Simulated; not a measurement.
**Question.** Name a neutral molecule of C, N, S and H with ideal-gas entropy at 298 K and 1 bar (rigid rotor, harmonic PBE0-D4/def2-TZVP) between 317 and 333 J/(mol·K) and HOMO–LUMO gap (PBE/def2-TZVPP) between 4.30 and 4.60 eV (PBE0-D4/def2-TZVP geometry).

**Answer.** `NC/N=C/S` (330 J/(mol·K), 4.33 eV). Other molecules can fit too; these were computed, each in one conformer that needn't be the lowest.

Wall time of a run on this molecule: PBE0-D4/def2-TZVP vibrational analysis, 2.1 min. It ran on 4 threads (processor not recorded). Development build of the program.
